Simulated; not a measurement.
in.yaml

```yaml
crystal:
  periodic: [false, false, false]
  atoms:
    - {symbol: B, position_ang: [0.000000, 0.000000, 0.000000]}
    - {symbol: O, position_ang: [0.000000, 0.000000, 1.403204]}
basis:
  gaussian: {orbitals: STO-3G}
total_charge: 1
magnetization: {spin_polarized: false, initial_magnetization: 2}
correlation: {method: sc_nevpt2, electrons: valence, active_space: {window: {electrons: 8, orbitals: 5}}}
output: {forces: true}
```

```sh
$ dft run in.yaml --threads 1 --pin off --events-out ev --progress --plain --max-ram 2393MiB
```

Output:

```
133 factors; integrals over basis functions are off by at most 5.0e-5 eV
mean field evaluation 1: about -2658.5384 eV, gradient 2.4e1 eV
mean field evaluation 2: about -2658.5602 eV, gradient 2.4e1 eV
mean field evaluation 4: about -2661.8557 eV, gradient 3.4e0 eV
mean field evaluation 8: about -2662.0489 eV, gradient 6.8e-2 eV
mean field evaluation 16: about -2662.0464 eV, gradient 2.2e-3 eV
mean field evaluation 32: about -2658.9150 eV, gradient 5.1e-5 eV
mean field -2662.04538156 eV, -97.8283633730 hartree, gradient 3.3e-7 eV, S^2 2.000000; 4 other end points of the search recorded, 0 dependent functions left out
reference -2662.04538156 eV, -97.8283633730 hartree; 7, 5 occupied and 3, 5 virtual orbitals, 133 factors
state -2662.04538156 eV, -97.8283633730 hartree
state -2662.04538156 eV, -97.8283633730 hartree; corrected -2663.23117456 eV, -97.8719404623 hartree
the calculation of the forces begins
Error: an active orbital is full or empty, and SC-NEVPT2 has no forces then: leave it out of the active space
```

The run gave no result to rely on (stopped by an error).

Ran on 1 thread of Arm Neoverse V1, shared host: 0.12 s wall, 0.06 GiB peak host memory.
